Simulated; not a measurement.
Calculated with an electronic-structure code (gas phase, PBE0-D4/def2-TZVP geometries, no zero-point term in ΔE). CBS: MP2 limit from def2 TZ/QZ plus the TZ coupled-cluster correction, frozen cores. This one scheme is used for every species. Functionals use def2-TZVPP. One conformer a species, not always the lowest.

`CCC(C)Cl` + H–F → `CC(Cl)CF` + CH₄  (substitution at a C–C bond)

```tsv
species	PBE energy (Eh)
`CCC(C)Cl`	-617.71059
H–F	-100.39340
`CC(Cl)CF`	-677.63028
CH₄	-40.46430
```

Q: Work out ΔE.

A: ΔE = (-677.63028) + (-40.46430) − (-617.71059) − (-100.39340) = 0.00941 Eh = +24.7 kJ/mol. CCSD(T)/CBS gives +41.7 kJ/mol.

Largest T1 diagnostic among the species: 0.010.

From BLYP to BHLYP (50 % exact exchange), in def2-TZVPP and without D4, ΔE moves by +8.5 kJ/mol. The D4 term adds +8.1 kJ/mol with B3LYP and +4.5 kJ/mol with PBE0; it sums over pairs of atoms, weighted by their polarisabilities, and B3LYP, whose exchange is more repulsive, gets the larger term. Leaving LDA and LC-ωPBE aside and taking each functional with its dispersion term where it has one, the values, not all of them listed here, spread over 16.3 kJ/mol, from BLYP-D4 to PBE-QIDH. LDA lies +9.6 kJ/mol from PBE without D4.

B3LYP here is the variant with VWN-RPA as its local correlation; programs differ in this.

Wall times of runs on species here (2 to 14 atoms): BLYP-D4/def2-TZVPP single point (4 runs), 0.15 to 3.2 s each; CCSD(T)/def2-TZVPP single point (4 runs), 0.25 s to 4.3 min each. They ran on 2 to 4 threads of Arm Neoverse N1 or Arm Neoverse V2 (where recorded). Some hosts were shared, so the times are rough. The program was a development build.
